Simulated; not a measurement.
Stretching the C1–S2 bond in CS (multiplicity 1 held). Energies count from the point at 1.532 Å.


Restricted levels (R-, RO-) in cc, def2 and unpolarised 6-31G sets keep to the state of the molecule at rest. Active spaces are followed from rest. Curves can end on different states.

Frozen-core correlation.

Run with an electronic-structure code (Gaussian basis) for Hartree–Fock, density functionals and correlated methods.

Q: Give the energy at R = 6.128 Å at the level R-B3LYP/cc-pV(T+d)Z.

A: 1022 kJ/mol

Q: Give the energy at R = 6.128 Å at the level R-wB97X-V/cc-pV(T+d)Z.

A: 1018 kJ/mol

Q: What is the computed energy at R = 6.128 Å (FIC-MRCISD+Q on CASSCF(10,8)/cc-pV(T+d)Z)?

A: 683 kJ/mol

Doubts at one or more of the structures used: a restricted determinant that unrestricted orbitals would lower (R-B3LYP/cc-pV(T+d)Z, R-wB97X-V/cc-pV(T+d)Z).

The program is a code for electronic structure.
